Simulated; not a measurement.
The input, for the program:

```yaml
crystal:
  periodic: [false, false, false]
  atoms:
    - {symbol: Zr, position_ang: [0.000000, 0.000000, 0.000000]}
    - {symbol: Si, position_ang: [0.000000, 0.000000, 5.600000]}
basis:
  gaussian: {orbitals: def2-SVP}
total_charge: 1
magnetization: {spin_polarized: false, initial_magnetization: 5}
correlation: {method: sc_nevpt2, electrons: outside_noble_gas, active_space: {window: {electrons: 7, orbitals: 7}, states: [{multiplicity: 6, weights: [1, 1]}], root: 2}}
accuracy: high
```

```sh
$ dft run in.yaml --threads 1 --pin off --events-out ev --progress --plain --max-ram 2393MiB
```

(1) One thing in this input was set wrong on purpose, beside settings that are merely unusual. What is the gravest fault, and what does the program do?

## Answers

(1) Root beyond the states. How the run ends: refused.
```
Error: the active space averages no state 2, counted from zero
```

Time and hardware: the run behind this (2 atoms in its input) lasted 0.03 s of wall time on one thread of Arm Neoverse V1. The host was shared, so the time is rough. The program was a development build.
